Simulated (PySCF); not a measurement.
# C4H5B: core ionisation energies

Species: borole, C₄H₅B.
Z-matrix (Å and degrees, PBE0-D3(BJ)/def2-SVP geometry), rows numbered from 1:
```
B 
C   1  1.5839
C   2  1.3453  1  105.66
C   3  1.5104  2  111.83  1    -0.22
C   4  1.3453  3  111.92  2    -0.06
H   1  1.2083  2  127.53  3  -179.24
H   2  1.0913  1  130.64  3   179.84
H   3  1.0957  2  126.44  1   179.84
H   4  1.0957  3  121.67  2   179.86
H   5  1.0913  1  130.67  2   179.98
```

Computed, not measured: delta-SCF UKS SCAN, pcX-2 on the ionised atom, pcseg-1 elsewhere, spin-free X2C in PySCF. Binding energies are ΔSCF values: E(core-ionised, relaxed orbitals) − E(ground state) at a fixed geometry, referred to the vacuum level.

Task: What binding energy does each computed site have?

Result: 
```json
{"atom(s)": "C2/C5", "bonded to": "C (double bond), H and B", "level": "C 1s", "binding energy (eV)": "289.66", "count": "2"}
```

Task: Give the binding energy of C 1s of C2/C5 in hartree and in kJ/mol.

Result: 289.66 eV = 10.6448 Eh = 27948 kJ/mol.

Task: Which photon energy gives electrons from C 1s of C2/C5 a kinetic energy of 20 eV, and what is their de Broglie wavelength?

Result: hν = 289.66 + 20 = 309.66 eV, recoil neglected; λ = 12.264 Å/√(E/eV) = 2.74 Å.

Atoms equivalent by their bonding share one computed value, that of the first of them. The list is incomplete; no value stands for C 1s of C3, C4 (hole states with ⟨S²⟩ of 1 or more are left out). The unrestricted hole states depart most from a pure doublet (⟨S²⟩ = 0.75; over 0.85 named) for C 1s of C2/C5 (0.88), which makes this value less certain. No level of boron is listed. Isolated species at its PBE0-D3(BJ)/def2-SVP geometry, gas phase.

The run took 12 s on x86-64 server, one thread, on a shared host.
